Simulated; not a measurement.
**Molecular dynamics of BFH$_{2}$**

Input:

```yaml
crystal:
  periodic: [false, false, false]
  atoms:
    - { symbol: B, position_ang: [-0.016965, 0.0, 0.009797] }
    - { symbol: H, position_ang: [0.028789, 0.0, 1.202078] }
    - { symbol: F, position_ang: [1.127408, 0.0, -0.650904] }
    - { symbol: H, position_ang: [-1.026632, 0.0, -0.625972] }
basis:
  gaussian: { orbitals: def2-TZVP }
hamiltonian:
  xc: b3lyp
md:
  timestep: 0.5
  n_steps: 250
  ensemble: nvt_langevin
  temperature: 300.0
  initial_velocities: maxwell_boltzmann
  seed: 518694
  friction: 0.02
```

Command:

```bash
$ dft run input.yaml --threads 2 --pin off --max-ram 3072MiB --backend cpu --events-out ev --progress --plain --runs-dir out
```

It starts from a relaxed structure.

Output, in part (one step line in 3, the closing report, with atoms numbered from 0):

```
md step     0: t =     0.00 fs  T =   225.0 K  F+E_penalty+E_count = -3428.30970093 eV  E_kin = 0.116334 eV  (24 SCF iters)
md step     3: t =     1.50 fs  T =   218.8 K  F+E_penalty+E_count = -3428.30032768 eV  E_kin = 0.113139 eV  (27 SCF iters)
md step     6: t =     3.00 fs  T =   174.6 K  F+E_penalty+E_count = -3428.27249731 eV  E_kin = 0.090266 eV  (28 SCF iters)
md step     9: t =     4.50 fs  T =   128.4 K  F+E_penalty+E_count = -3428.23453063 eV  E_kin = 0.066382 eV  (29 SCF iters)
md step    12: t =     6.00 fs  T =    86.7 K  F+E_penalty+E_count = -3428.19612284 eV  E_kin = 0.044819 eV  (28 SCF iters)
md step    15: t =     7.50 fs  T =   106.6 K  F+E_penalty+E_count = -3428.17902488 eV  E_kin = 0.055106 eV  (30 SCF iters)
md step    18: t =     9.00 fs  T =   128.4 K  F+E_penalty+E_count = -3428.18747059 eV  E_kin = 0.066374 eV  (29 SCF iters)
md step    21: t =    10.50 fs  T =   165.1 K  F+E_penalty+E_count = -3428.20767915 eV  E_kin = 0.085362 eV  (29 SCF iters)
md step    24: t =    12.00 fs  T =   285.6 K  F+E_penalty+E_count = -3428.23732428 eV  E_kin = 0.147646 eV  (30 SCF iters)
md step    27: t =    13.50 fs  T =   308.5 K  F+E_penalty+E_count = -3428.27679457 eV  E_kin = 0.159528 eV  (28 SCF iters)
md step    30: t =    15.00 fs  T =   396.6 K  F+E_penalty+E_count = -3428.29257796 eV  E_kin = 0.205035 eV  (29 SCF iters)
md step    33: t =    16.50 fs  T =   348.0 K  F+E_penalty+E_count = -3428.26986482 eV  E_kin = 0.179913 eV  (24 SCF iters)
md step    36: t =    18.00 fs  T =   334.9 K  F+E_penalty+E_count = -3428.22313684 eV  E_kin = 0.173147 eV  (29 SCF iters)
md step    39: t =    19.50 fs  T =   340.5 K  F+E_penalty+E_count = -3428.17136667 eV  E_kin = 0.176030 eV  (28 SCF iters)
md step    42: t =    21.00 fs  T =   308.7 K  F+E_penalty+E_count = -3428.13898010 eV  E_kin = 0.159592 eV  (28 SCF iters)
md step    45: t =    22.50 fs  T =   333.4 K  F+E_penalty+E_count = -3428.13132673 eV  E_kin = 0.172407 eV  (29 SCF iters)
md step    48: t =    24.00 fs  T =   330.4 K  F+E_penalty+E_count = -3428.12172483 eV  E_kin = 0.170813 eV  (29 SCF iters)
md step    51: t =    25.50 fs  T =   244.1 K  F+E_penalty+E_count = -3428.09576174 eV  E_kin = 0.126210 eV  (28 SCF iters)
md step    54: t =    27.00 fs  T =   263.5 K  F+E_penalty+E_count = -3428.10745959 eV  E_kin = 0.136253 eV  (28 SCF iters)
md step    57: t =    28.50 fs  T =   410.1 K  F+E_penalty+E_count = -3428.16017898 eV  E_kin = 0.212044 eV  (29 SCF iters)
md step    60: t =    30.00 fs  T =   510.9 K  F+E_penalty+E_count = -3428.17766855 eV  E_kin = 0.264144 eV  (29 SCF iters)
md step    63: t =    31.50 fs  T =   516.3 K  F+E_penalty+E_count = -3428.18400931 eV  E_kin = 0.266928 eV  (28 SCF iters)
md step    66: t =    33.00 fs  T =   495.3 K  F+E_penalty+E_count = -3428.19602417 eV  E_kin = 0.256074 eV  (28 SCF iters)
md step    69: t =    34.50 fs  T =   500.3 K  F+E_penalty+E_count = -3428.20105729 eV  E_kin = 0.258678 eV  (28 SCF iters)
md step    72: t =    36.00 fs  T =   391.7 K  F+E_penalty+E_count = -3428.18079730 eV  E_kin = 0.202546 eV  (28 SCF iters)
md step    75: t =    37.50 fs  T =   264.6 K  F+E_penalty+E_count = -3428.15699138 eV  E_kin = 0.136816 eV  (28 SCF iters)
md step    78: t =    39.00 fs  T =   254.9 K  F+E_penalty+E_count = -3428.15894270 eV  E_kin = 0.131796 eV  (29 SCF iters)
md step    81: t =    40.50 fs  T =   268.3 K  F+E_penalty+E_count = -3428.17551433 eV  E_kin = 0.138724 eV  (28 SCF iters)
md step    84: t =    42.00 fs  T =   217.2 K  F+E_penalty+E_count = -3428.18033265 eV  E_kin = 0.112283 eV  (28 SCF iters)
md step    87: t =    43.50 fs  T =   181.0 K  F+E_penalty+E_count = -3428.17762089 eV  E_kin = 0.093573 eV  (28 SCF iters)
md step    90: t =    45.00 fs  T =   213.4 K  F+E_penalty+E_count = -3428.18753894 eV  E_kin = 0.110329 eV  (28 SCF iters)
md step    93: t =    46.50 fs  T =   247.5 K  F+E_penalty+E_count = -3428.20313751 eV  E_kin = 0.127989 eV  (28 SCF iters)
md step    96: t =    48.00 fs  T =   331.9 K  F+E_penalty+E_count = -3428.22584161 eV  E_kin = 0.171627 eV  (28 SCF iters)
md step    99: t =    49.50 fs  T =   423.1 K  F+E_penalty+E_count = -3428.25800378 eV  E_kin = 0.218746 eV  (29 SCF iters)
md step   102: t =    51.00 fs  T =   331.0 K  F+E_penalty+E_count = -3428.25822453 eV  E_kin = 0.171132 eV  (24 SCF iters)
md step   105: t =    52.50 fs  T =   261.5 K  F+E_penalty+E_count = -3428.24113264 eV  E_kin = 0.135198 eV  (28 SCF iters)
md step   108: t =    54.00 fs  T =   272.9 K  F+E_penalty+E_count = -3428.23505580 eV  E_kin = 0.141111 eV  (29 SCF iters)
md step   111: t =    55.50 fs  T =   227.2 K  F+E_penalty+E_count = -3428.21605722 eV  E_kin = 0.117450 eV  (28 SCF iters)
md step   114: t =    57.00 fs  T =   115.1 K  F+E_penalty+E_count = -3428.17733101 eV  E_kin = 0.059505 eV  (30 SCF iters)
md step   117: t =    58.50 fs  T =    93.5 K  F+E_penalty+E_count = -3428.16712063 eV  E_kin = 0.048318 eV  (30 SCF iters)
md step   120: t =    60.00 fs  T =   179.2 K  F+E_penalty+E_count = -3428.19472812 eV  E_kin = 0.092679 eV  (28 SCF iters)
md step   123: t =    61.50 fs  T =   312.3 K  F+E_penalty+E_count = -3428.22285435 eV  E_kin = 0.161465 eV  (28 SCF iters)
md step   126: t =    63.00 fs  T =   399.4 K  F+E_penalty+E_count = -3428.23612370 eV  E_kin = 0.206485 eV  (28 SCF iters)
md step   129: t =    64.50 fs  T =   487.3 K  F+E_penalty+E_count = -3428.24247449 eV  E_kin = 0.251948 eV  (28 SCF iters)
md step   132: t =    66.00 fs  T =   409.4 K  F+E_penalty+E_count = -3428.23925392 eV  E_kin = 0.211678 eV  (28 SCF iters)
md step   135: t =    67.50 fs  T =   284.8 K  F+E_penalty+E_count = -3428.21988269 eV  E_kin = 0.147252 eV  (28 SCF iters)
md step   138: t =    69.00 fs  T =   207.5 K  F+E_penalty+E_count = -3428.18123081 eV  E_kin = 0.107274 eV  (28 SCF iters)
md step   141: t =    70.50 fs  T =   131.2 K  F+E_penalty+E_count = -3428.14096306 eV  E_kin = 0.067856 eV  (28 SCF iters)
md step   144: t =    72.00 fs  T =   155.7 K  F+E_penalty+E_count = -3428.12533735 eV  E_kin = 0.080517 eV  (29 SCF iters)
md step   147: t =    73.50 fs  T =   114.7 K  F+E_penalty+E_count = -3428.13532774 eV  E_kin = 0.059292 eV  (28 SCF iters)
md step   150: t =    75.00 fs  T =   203.4 K  F+E_penalty+E_count = -3428.17215031 eV  E_kin = 0.105190 eV  (29 SCF iters)
md step   153: t =    76.50 fs  T =   282.1 K  F+E_penalty+E_count = -3428.21669020 eV  E_kin = 0.145871 eV  (25 SCF iters)
md step   156: t =    78.00 fs  T =   404.6 K  F+E_penalty+E_count = -3428.25541115 eV  E_kin = 0.209169 eV  (28 SCF iters)
md step   159: t =    79.50 fs  T =   405.8 K  F+E_penalty+E_count = -3428.28300876 eV  E_kin = 0.209832 eV  (29 SCF iters)
md step   162: t =    81.00 fs  T =   356.0 K  F+E_penalty+E_count = -3428.28627498 eV  E_kin = 0.184064 eV  (28 SCF iters)
md step   165: t =    82.50 fs  T =   296.6 K  F+E_penalty+E_count = -3428.25759789 eV  E_kin = 0.153362 eV  (28 SCF iters)
md step   168: t =    84.00 fs  T =   184.0 K  F+E_penalty+E_count = -3428.20854496 eV  E_kin = 0.095142 eV  (29 SCF iters)
md step   171: t =    85.50 fs  T =   136.1 K  F+E_penalty+E_count = -3428.17337208 eV  E_kin = 0.070359 eV  (24 SCF iters)
md step   174: t =    87.00 fs  T =   141.1 K  F+E_penalty+E_count = -3428.16127475 eV  E_kin = 0.072963 eV  (29 SCF iters)
md step   177: t =    88.50 fs  T =   164.8 K  F+E_penalty+E_count = -3428.16447753 eV  E_kin = 0.085203 eV  (28 SCF iters)
md step   180: t =    90.00 fs  T =   173.3 K  F+E_penalty+E_count = -3428.17137370 eV  E_kin = 0.089599 eV  (28 SCF iters)
md step   183: t =    91.50 fs  T =   230.1 K  F+E_penalty+E_count = -3428.20234308 eV  E_kin = 0.118974 eV  (28 SCF iters)
md step   186: t =    93.00 fs  T =   263.2 K  F+E_penalty+E_count = -3428.25625852 eV  E_kin = 0.136068 eV  (28 SCF iters)
md step   189: t =    94.50 fs  T =   366.9 K  F+E_penalty+E_count = -3428.29134021 eV  E_kin = 0.189677 eV  (28 SCF iters)
md step   192: t =    96.00 fs  T =   299.9 K  F+E_penalty+E_count = -3428.29086695 eV  E_kin = 0.155086 eV  (28 SCF iters)
md step   195: t =    97.50 fs  T =   280.4 K  F+E_penalty+E_count = -3428.27348217 eV  E_kin = 0.144963 eV  (28 SCF iters)
md step   198: t =    99.00 fs  T =   228.0 K  F+E_penalty+E_count = -3428.23806282 eV  E_kin = 0.117870 eV  (28 SCF iters)
md step   201: t =   100.50 fs  T =   199.1 K  F+E_penalty+E_count = -3428.19573390 eV  E_kin = 0.102954 eV  (28 SCF iters)
md step   204: t =   102.00 fs  T =   177.6 K  F+E_penalty+E_count = -3428.17169700 eV  E_kin = 0.091851 eV  (29 SCF iters)
md step   207: t =   103.50 fs  T =   167.7 K  F+E_penalty+E_count = -3428.18205585 eV  E_kin = 0.086697 eV  (29 SCF iters)
md step   210: t =   105.00 fs  T =   282.3 K  F+E_penalty+E_count = -3428.22518727 eV  E_kin = 0.145977 eV  (28 SCF iters)
md step   213: t =   106.50 fs  T =   320.8 K  F+E_penalty+E_count = -3428.25968237 eV  E_kin = 0.165850 eV  (28 SCF iters)
md step   216: t =   108.00 fs  T =   374.0 K  F+E_penalty+E_count = -3428.26127415 eV  E_kin = 0.193354 eV  (28 SCF iters)
md step   219: t =   109.50 fs  T =   310.4 K  F+E_penalty+E_count = -3428.24595177 eV  E_kin = 0.160497 eV  (28 SCF iters)
md step   222: t =   111.00 fs  T =   313.1 K  F+E_penalty+E_count = -3428.25540201 eV  E_kin = 0.161891 eV  (28 SCF iters)
md step   225: t =   112.50 fs  T =   352.0 K  F+E_penalty+E_count = -3428.25090935 eV  E_kin = 0.181996 eV  (28 SCF iters)
md step   228: t =   114.00 fs  T =   274.8 K  F+E_penalty+E_count = -3428.20686299 eV  E_kin = 0.142101 eV  (28 SCF iters)
md step   231: t =   115.50 fs  T =   247.9 K  F+E_penalty+E_count = -3428.17661554 eV  E_kin = 0.128178 eV  (29 SCF iters)
md step   234: t =   117.00 fs  T =   359.3 K  F+E_penalty+E_count = -3428.20957721 eV  E_kin = 0.185776 eV  (28 SCF iters)
md step   237: t =   118.50 fs  T =   435.5 K  F+E_penalty+E_count = -3428.25876033 eV  E_kin = 0.225154 eV  (28 SCF iters)
md step   240: t =   120.00 fs  T =   359.9 K  F+E_penalty+E_count = -3428.24358198 eV  E_kin = 0.186060 eV  (23 SCF iters)
md step   243: t =   121.50 fs  T =   336.0 K  F+E_penalty+E_count = -3428.22851522 eV  E_kin = 0.173723 eV  (29 SCF iters)
md step   246: t =   123.00 fs  T =   352.7 K  F+E_penalty+E_count = -3428.26537233 eV  E_kin = 0.182380 eV  (28 SCF iters)
md step   249: t =   124.50 fs  T =   258.5 K  F+E_penalty+E_count = -3428.28282093 eV  E_kin = 0.133677 eV  (28 SCF iters)
md step   250: t =   125.00 fs  T =   256.4 K  F+E_penalty+E_count = -3428.27510974 eV  E_kin = 0.132544 eV  (24 SCF iters)
Total energy: -3428.27529789 eV, -125.9867934292 hartree
Atom 0 at    -0.092959     0.022107     0.234632 Å, force    -1.317125    -0.056506    -0.077271 eV/Å
Atom 1 at    -0.463438    -0.982066     0.794345 Å, force     0.280865     0.247461    -0.013712 eV/Å
Atom 2 at     1.122053     0.068372    -0.250279 Å, force     0.370868     0.143460    -0.046587 eV/Å
Atom 3 at    -0.880125     0.939980     0.028468 Å, force     0.665392    -0.334416     0.137571 eV/Å
Dipole moment:    -0.116159     0.001371     0.063534 e Å
```

The run went to its last step. A run of 0.12 ps of so small a system gives no equilibrium averages.

The same pairs are bonded in the first frame and the last. Pairs count as bonded within 1.25 times the sum of covalent radii (0.12 Å more for H–H).

Last frame:

```xyz
4
Properties=species:S:1:pos:R:3
B -0.093 0.022 0.235
H -0.463 -0.982 0.794
F 1.122 0.068 -0.250
H -0.880 0.940 0.029
```

Run time: 2.1 min on 2 threads of Arm Neoverse V1, on a shared host, peak memory 0.12 GiB.
